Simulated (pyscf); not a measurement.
PySCF, gas phase, ωB97X-D3(BJ)/def2-SVP geometries.

### Question
What is the homolytic dissociation enthalpy (298 K, ωB97M-D3(BJ)/def2-TZVP) of the Al–C bond of H₃C–CH(CH₃)–CH₂–Al(CH₃)–OH, to •H₂C–CH(CH₃)–CH₃ + [H₃C–Al–OH]•?

### Answer
Al–C to •H₂C–CH(CH₃)–CH₃ + [H₃C–Al–OH]•: 332.4 kJ/mol. The 7 functionals that were run give +290.4 (r²SCAN) to +335.6 kJ/mol (ωB97X-D3(BJ)). The radicals are drawn with the spin at the cut bond; how far it spreads was not checked. •H₂C–CH(CH₃)–CH₃ lies 25.2 kJ/mol over its isomer H₃C–C•(CH₃)–CH₃ (electronic energy, ωB97M-D3(BJ)). Other isomers of [H₃C–Al–OH]• were not searched in full and may lie lower.
